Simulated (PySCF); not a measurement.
Gas-phase reaction: 2 C₃H₄ (allene) + 2 O₂ + 2 H₂O ⇌ 3 CH₃COOH

Computed with PySCF and rigid-rotor harmonic-oscillator thermochemistry at 1 bar. Table values come from the NASA 1993 polynomials. † marks an energy on the PBE0/def2-TZVP geometry and frequencies. MP2 freezes the core. Open shells (unrestricted): O₂ (multiplicity 3); the rest are closed-shell singlets. MP2 isn't extrapolated to the basis-set limit.

MP2/def2-SVP† gives ΔH°(298 K) = -1268.8 kJ.

Problem. What does PBE/def2-TZVP† give, and where does the table lie?

Solution. PBE/def2-TZVP†: -1144.0 kJ. Table: -1194.9 kJ.
